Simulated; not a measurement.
Consider the isomerisation: `CC(F)=C=N` → `N=C=CCF`.

Computed with an electronic-structure code on PBE0-D4/def2-TZVP structures; ΔE is electronic, products minus reactants. CBS: MP2 limit from def2 TZ/QZ plus the TZ coupled-cluster correction, frozen cores. Functionals use def2-TZVPP. Each species was taken in one conformer, which may not be the lowest.

`CC(F)=C=N`:

Cartesian coordinates in Å:
```
C -0.664 0.186 -1.102
C 0.088 -0.553 -0.063
F 0.085 -1.900 -0.199
C 0.717 -0.027 0.959
N 1.411 0.500 1.819
H -0.607 1.260 -0.920
H -1.716 -0.111 -1.108
H -0.246 -0.019 -2.092
H 0.933 0.665 2.706
```

`N=C=CCF`:

```xyz
9

N    -1.127   -0.640   -1.918
C    -0.690   -0.538   -0.786
C    -0.133   -0.506    0.395
C     0.886    0.512    0.796
F     1.000    1.496   -0.160
H    -1.981   -0.120   -2.116
H    -0.435   -1.247    1.126
H     0.605    0.988    1.742
H     1.875    0.055    0.920
```

| level | ΔE (kJ/mol) |
| --- | --- |
| r2SCAN-D4 | -16.1 |
| CAM-B3LYP-D4 | -17.6 |
| PBE-QIDH | -19.2 |
| r2SCAN | -16.0 |
| r2SCAN0 | -18.6 |
| LC-ωPBE | -15.9 |
| MP2/def2-TZVPP | -20.5 |
| HF/def2-QZVPP | -27.4 |

**Question.** What does CCSD(T)/CBS give? (Estimate.)

**Answer.** The calculation gave: -17.7 kJ/mol. The listed levels differ from it by 1.6, 0.1, -1.5, 1.7, -0.9, 1.8, -2.8, -9.7 kJ/mol.

Largest T1 diagnostic among the species: 0.013.

In def2-TZVPP, CCSD(T) changes the Hartree–Fock value by +10.4 kJ/mol (the triples alone add +1.5 kJ/mol) and MP2 changes it by +7.3 kJ/mol. From BLYP to BHLYP (50 % exact exchange), in def2-TZVPP and without D4, ΔE moves by −7.5 kJ/mol. Leaving LDA and LC-ωPBE aside and taking each functional with its dispersion term where it has one, the values, not all of them listed here, spread over 9.3 kJ/mol, from BHLYP-D4 to PBE-D4.

CCSD(T)/CBS has its own doubt, a few kJ/mol and more with outer-core shells, so smaller differences from it don't rank the levels.

Wall-clock times of runs on species here (9 atoms): PBE0-D4/def2-TZVPP single point (2 runs), 2.3 to 2.8 s each; LC-wPBE/def2-TZVPP single point (2 runs), 2.4 to 2.8 s each; CAM-B3LYP-D4/def2-TZVPP single point (2 runs), 2.8 to 3.3 s each; r2SCAN-D4/def2-TZVPP single point (2 runs), 4.7 to 5.5 s each; PBE0-D4/def2-TZVP relaxation (2 runs), 31 to 37 s each; PBE0-D4/def2-TZVP vibrational analysis (2 runs), 1.8 to 2.3 min each. They ran on 2 threads of Arm Neoverse V2. The hosts were shared, so the times are rough. The program was a development build.
